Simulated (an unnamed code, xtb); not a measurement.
System: chlorane, HCl, net charge 0, singlet state. SMILES: Cl

Atoms: Cl1, H2. Bonds: Cl1-H2.

Optimised bond lengths (Å) and angles (degrees) at several levels: GFN2-xTB with xtb; HF/def2-TZVP with the unnamed code; B3LYP-D3(BJ)/def2-TZVP with the unnamed code; PBE0/def2-TZVP with the unnamed code; MP2/def2-TZVP with the unnamed code.

```
coordinate  GFN2-xTB  HF/def2-TZVP  B3LYP-D3(BJ)/def2-TZVP  PBE0/def2-TZVP  MP2/def2-TZVP
----------  --------  ------------  ----------------------  --------------  -------------
Cl1-H2         1.276         1.266                   1.282           1.279          1.275
```
